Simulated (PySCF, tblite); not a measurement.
**Complex of K+ and formate**

A gas-phase complex of K+ and formate; neutral, singlet. The structure comes from a short search (6 tight-binding starts) and was relaxed by PBE0-D3(BJ)/def2-SVPD; another way of binding may lie lower. Frequencies by PBE0-D3(BJ)/def2-SVPD show no clear imaginary mode.

Parts: 1 = K+ ([K+]), atoms 1, charge +1; 2 = formate (O=C[O-]), atoms 2–5, charge -1.

Coordinates in Å:
```
K1     -0.258   -0.703   -0.477
O2     -1.277   -2.221   -2.220
C3     -0.463   -1.802   -3.079
O4      0.432   -0.942   -2.895
H5     -0.544   -2.238   -4.108
```

Contacts between parts, classed by geometry: K1···O2 2.526 Å (ion contact); K1···O4 2.526 Å (ion contact); K1···C3 2.832 Å (ion contact).

Interaction energies are complex less parts, with the parts frozen as they stand in it; counterpoise-corrected, in kcal/mol (PySCF).

Q: How strongly do the parts interact, level by level?

A: 
```
                  level  interaction  superposition error removed
wB97M-D3(BJ)/def2-TZVPD      -126.63                        -0.23
 PBE0-D3(BJ)/def2-TZVPD      -127.98                        -0.25
```

Q: What holds them together? Decompose the wB97M-D3(BJ)/def2-TZVPD energy: frozen parts, their antisymmetrised product, then relaxation.

A: electrostatic -146.1, Pauli repulsion +34.6, orbital relaxation -14.9, dispersion correction -0.5 kcal/mol, which sum to the value before the counterpoise correction; the Pauli term holds the exchange-correlation of the frozen density too. Of the attraction, 90 % is electrostatic, 9 % is orbital relaxation, 0 % is dispersion correction.

The parts were also relaxed and run alone, at the levels used for the complex: shieldings by PBE0/aug-pcSseg-2.

Values alone: shielding of K1 (ppm): 1325.5; shielding of O2 (ppm): -31.0; shielding of O4 (ppm): -31.0.

Q: What does binding change?

A: 
```tsv
property	alone	in the complex	change
shielding of K1 (ppm)	1325.5	1245.5	-80.0
shielding of O2 (ppm)	-31.0	-19.5	+11.5
shielding of O4 (ppm)	-31.0	-19.5	+11.6
```

Q: What are the binding energy from relaxed parts (wB97M-D3(BJ)/def2-TZVPD), and ΔH and ΔG of association at 298.15 K and 1 atm?

A: -125.97 kcal/mol, -124.54 with zero-point energy; ΔH -125.0 and ΔG -117.7 kcal/mol, from harmonic vibrations by PBE0-D3(BJ)/def2-SVPD with low modes damped.

Time and hardware: 5 timed runs behind this (inputs of 5 atoms), on one thread of Arm Neoverse V2. For example: PBE0/aug-pcSseg-2 NMR shielding in PySCF, 23 s. The hosts were shared, so the times are rough.
